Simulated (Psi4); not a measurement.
# HF/def2-SVPD run of CH3NaS (SMILES C[S][Na])

Aim: the vertical ionisation energy of CH3NaS at HF/def2-SVPD, from 2 runs. 

The calculation is run with Psi4 1.11.

2 further runs of the same task are left out: 2 set aside as unsound or not needed.

## (1) The system as given

CH3NaS has 6 atoms, charge 0, and is taken as a singlet. As SMILES, `C[S][Na]`. The coordinates come from a PBE0-D4/def2-TZVP relaxation.

Bond lengths: C1–S2 1.822 Å, S2–Na3 2.478 Å, C1–H4 1.092 Å, C1–H5 1.092 Å, C1–H6 1.092 Å. Angles: C1–S2–Na3 107.5°, S2–C1–H4 108.5°, S2–C1–H5 112.2°, S2–C1–H6 112.2°, H4–C1–H5 107.6°, H4–C1–H6 107.6°, H5–C1–H6 108.6°.

## (2) A single-point energy at HF/def2-SVPD

job.inp

```
memory 1600 mb

molecule geom {
  0 1
  C     -0.413100     0.331700    -0.391900
  S     -0.168900    -1.222400     0.527100
  Na     2.035300    -1.083000     1.651500
  H     -1.385700     0.292700    -0.886900
  H      0.344900     0.476700    -1.165000
  H     -0.412500     1.204300     0.265200
  symmetry c1
  no_reorient
  no_com
}

set {
  puream        true
  e_convergence 1e-09
  d_convergence 1e-08
  scf_type      pk
}

result, w = energy('hf/def2-SVPD', return_wfn=True)
oeprop(w, 'QUADRUPOLE', 'DIPOLE', 'MAYER_INDICES', title='HF')
```

The run is started by

```console
psi4 -n 1 job.inp job.out
```

job.out:

```text
[...]
  Running in c1 symmetry.
[...]
  Nuclear repulsion =  100.027039278188269
[...]
  Multiplicity = 1
[...]
  Nalpha       = 18
  Nbeta        = 18
[...]
    Number of basis functions: 89
[...]
   @RHF iter   1:  -598.72993063399372   -5.48059e-01   3.72591e-03 ADIIS/DIIS
[...]
   @RHF iter  12:  -598.81501522949577   -3.06954e-12   2.41444e-09 DIIS
[...]
    Orbital Energies [Eh]
    ---------------------
    Doubly Occupied:
       1A    -91.810625     2A    -40.496587     3A    -11.207860
       4A     -8.842474     5A     -6.531037     6A     -6.528777
       7A     -6.528167     8A     -2.820238     9A     -1.544170
      10A     -1.543714    11A     -1.542513    12A     -0.941239
      13A     -0.750021    14A     -0.530835    15A     -0.529478
      16A     -0.410796    17A     -0.279325    18A     -0.264806
[...]
  @RHF Final Energy:  -598.81501522949577
   => Energetics <=
    Nuclear Repulsion Energy =            100.0270392781882691
    One-Electron Energy =               -1031.4787850477089250
    Two-Electron Energy =                 332.6367305400249279
    Total Energy =                       -598.8150152294957707
[...]
 Multipole Moments:
 ------------------------------------------------------------------------------------
     Multipole            Electronic (a.u.)      Nuclear  (a.u.)        Total (a.u.)
 ------------------------------------------------------------------------------------
 L = 1.  Multiply by 2.5417464519 to convert [e a0] to [Debye]
 Dipole X            :        -26.6221015           29.7707454            3.1486439
 Dipole Y            :         52.4534709          -51.9816414            0.4718295
 Dipole Z            :        -40.9787575           42.4470282            1.4682707
 Magnitude           :                                                    3.5060519
 L = 2.  Multiply by 1.3450342976 to convert [e a0^2] to [Debye ang]
 Quadrupole XX       :       -183.3322821          175.8982575           -7.4340246
 Quadrupole XY       :         73.6013668          -80.3604613           -6.7590945
[...]
```

Run time: 3.6 s. Hardware: 1 thread of Intel Xeon Platinum 8259CL at 2.50GHz (Skylake/Cascade Lake), shared host; peak memory 0.3 GiB.

## (3) The doublet cation: energy and gradient at UHF/def2-SVPD

ch3nas.in

```
memory 1600 MB

molecule geom {
  1 2
  C
  S 1 1.821928
  Na 2 2.478347 1 107.46208
  H 1 1.092015 2 108.51529 3 -179.44298
  H 1 1.09237 4 107.57526 2 121.55706
  H 1 1.092342 4 107.5595 5 116.84335
  units angstrom
  symmetry c1
}

set basis def2-SVPD
set reference uhf
set puream true
set e_convergence 1e-09
set d_convergence 1e-08
set scf_type pk
set maxiter 200

e_tot, wfn = gradient("scf", return_wfn=True)
oeprop(wfn, "QUADRUPOLE", "WIBERG_LOWDIN_INDICES", "LOWDIN_CHARGES")
```

The run is started by

```console
psi4 -n 1 ch3nas.in ch3nas.out
```

ch3nas.out, shortened:

```text
[...]
  Running in c1 symmetry.
[...]
  Nuclear repulsion =  100.027045579937408
[...]
  Multiplicity = 2
[...]
  Nalpha       = 18
  Nbeta        = 17
[...]
    Number of basis functions: 89
[...]
   @UHF iter   1:  -598.55788120189652   -3.76010e-01   2.34830e-03 DIIS/ADIIS
[...]
   @UHF iter  18:  -598.60489315468237   -5.22959e-12   4.83499e-09 DIIS
[...]
   @S^2 Observed:                7.615028154E-01
[...]
  @UHF Final Energy:  -598.60489315468237
   => Energetics <=
    Nuclear Repulsion Energy =            100.0270455799374076
    One-Electron Energy =               -1022.3499889971915309
    Two-Electron Energy =                 323.7180502625717509
    Total Energy =                       -598.6048931546823724
  UHF NO Occupations:
  HONO-2 :   16  A 1.9995162
  HONO-1 :   17  A 1.9952317
[...]
  -Total Gradient:
     Atom            X                  Y                   Z
    ------   -----------------  -----------------  -----------------
       1       -0.000267093861    -0.012868588438     0.010509164816
       2        0.000077710647    -0.020149767678     0.013602528193
       3        0.000000515771     0.025169242973    -0.009004245567
       4        0.000091169907     0.003283308986    -0.002487723894
       5       -0.000562929786     0.002269088514    -0.006328894012
       6        0.000660627322     0.002296715648    -0.006290829538
[...]
 Multipole Moments:
 ------------------------------------------------------------------------------------
     Multipole            Electronic (a.u.)      Nuclear  (a.u.)        Total (a.u.)
 ------------------------------------------------------------------------------------
 L = 1.  Multiply by 2.5417464519 to convert [e a0] to [Debye]
 Dipole X            :         -0.0005129            0.0002462           -0.0002667
 Dipole Y            :         -6.0867122            3.7473890           -2.3393232
 Dipole Z            :          7.1317123           -6.6062774            0.5254349
 Magnitude           :                                                    2.3976061
 L = 2.  Multiply by 1.3450342976 to convert [e a0^2] to [Debye ang]
 Quadrupole XX       :        -21.8922165            5.6218025          -16.2704139
 Quadrupole XY       :          0.0004596            0.0004781            0.0009377
[...]
```

Run time: 7.2 s. Hardware: 1 thread of Intel Xeon Platinum 8259CL at 2.50GHz (Skylake/Cascade Lake), shared host; peak memory 0.31 GiB.

## (4) Summary of results

Level: HF/def2-SVPD.

| quantity | value |
| --- | --- |
| singlet CH3NaS: total energy | -598.81502 Eh |
| singlet CH3NaS: dipole moment | 8.91 D |
| singlet CH3NaS: HOMO energy | -7.21 eV |
| singlet CH3NaS: LUMO energy | -0.36 eV |
| singlet CH3NaS: HOMO–LUMO gap | 6.84 eV |
| doublet cation: total energy | -598.60489 Eh |
| doublet cation: HOMO energy (highest over α and β) | -14.98 eV |
| doublet cation: LUMO energy (lowest over α and β) | -4.58 eV |
| doublet cation: ⟨S²⟩ | 0.762 |
| doublet cation: largest force on an atom | 1.375 eV/Å |
| vertical ionisation energy (to the doublet cation) | 5.718 eV |

**Reading.** Removing an electron at fixed nuclei costs 5.72 eV (132 kcal/mol). −ε(HOMO) before ionisation, 7.21 eV, is 1.49 eV above this ionisation energy.
